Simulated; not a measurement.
Species: C$_{4}$H$_{13}$BN$_{2}$, net charge 0, singlet state. 
Geometry from a B3LYP-D3(BJ)/def2-TZVP optimisation:
```
B
N 1 1.4187
N 1 1.4187 2 127.33
C 3 1.4493 1 126.88 2 -16.47
H 4 1.0863 3 111.04 1 -14.28
H 4 1.0957 5 107.51 3 120.00
H 4 1.0980 5 108.57 6 115.58
C 2 1.4493 1 126.88 3 -16.47
H 8 1.0863 2 111.04 1 -14.28
H 8 1.0957 9 107.51 2 120.00
H 8 1.0980 9 108.57 10 115.58
C 3 1.4504 1 120.42 2 165.85
H 12 1.0878 3 110.02 1 2.33
H 12 1.0971 13 108.63 3 -121.82
H 12 1.0973 13 108.11 14 -116.22
C 2 1.4504 1 120.42 3 165.85
H 16 1.0878 2 110.02 1 2.33
H 16 1.0971 17 108.63 2 -121.82
H 16 1.0973 17 108.11 18 -116.22
H 1 1.1977 2 116.33 8 163.53
```
Charge 0, spin multiplicity 1.


Wanted: enthalpy of formation at 298 K (from the atomisation energy, B3LYP-D3(BJ)/def2-TZVP harmonic zero-point and thermal terms from the program, and the atoms' enthalpies of formation in the G2/97 table, which holds older values for B and Si; no spin-orbit terms, and no core term in the frozen-core levels), in eV. Valence correlation only, unless marked. UHF or UKS for open shells. Spin-orbit coupling is left out. No relativistic terms. The coupled-cluster limit lacks core correlation, which all-electron functionals hold. CBS(X,Y): correlation extrapolated as X^-3; Hartree-Fock from the larger set. The bracket is a focal-point correction in the basis named.

```json
[
 {"level": "HF/6-31G*", "program": "unnamed code", "enthalpy of formation at 298 K (eV)": "19.59"},
 {"level": "HF/aug-cc-pVDZ", "program": "unnamed code", "enthalpy of formation at 298 K (eV)": "20.50"},
 {"level": "HF/cc-pVTZ", "program": "unnamed code", "enthalpy of formation at 298 K (eV)": "19.53"},
 {"level": "HF/cc-pVQZ", "program": "unnamed code", "enthalpy of formation at 298 K (eV)": "19.43"},
 {"level": "B3LYP-D4/def2-TZVPD", "program": "unnamed code + dftd4", "enthalpy of formation at 298 K (eV)": "-2.01"},
 {"level": "PBE0/def2-SVP", "program": "unnamed code", "enthalpy of formation at 298 K (eV)": "-2.60"},
 {"level": "r2SCANh/def2-TZVPD", "program": "unnamed code", "enthalpy of formation at 298 K (eV)": "-1.13"},
 {"level": "B2GP-PLYP/def2-TZVPD", "program": "unnamed code", "enthalpy of formation at 298 K (eV)": "-0.52"},
 {"level": "RI-MP2/CBS(aug-cc-pVTZ,aug-cc-pVQZ)", "program": "unnamed code", "enthalpy of formation at 298 K (eV)": "-2.33"},
 {"level": "RI-MP2/CBS(cc-pVTZ,cc-pVQZ)", "program": "unnamed code", "enthalpy of formation at 298 K (eV)": "-2.33"},
 {"level": "SCS-MP2/aug-cc-pVDZ", "program": "unnamed code", "enthalpy of formation at 298 K (eV)": "3.11"},
 {"level": "CCSD/STO-3G", "program": "unnamed code", "enthalpy of formation at 298 K (eV)": "-3.25"},
 {"level": "CCSD(T)/aug-cc-pVTZ", "program": "unnamed code", "enthalpy of formation at 298 K (eV)": "0.06"},
 {"level": "CCSD(T)/cc-pVTZ", "program": "unnamed code", "enthalpy of formation at 298 K (eV)": "0.40"},
 {"level": "RI-MP2/CBS(aug-cc-pVTZ,aug-cc-pVQZ)+[CCSD(T)-MP2]/aug-cc-pVTZ", "program": "unnamed code", "enthalpy of formation at 298 K (eV)": "-1.53"}
]
```
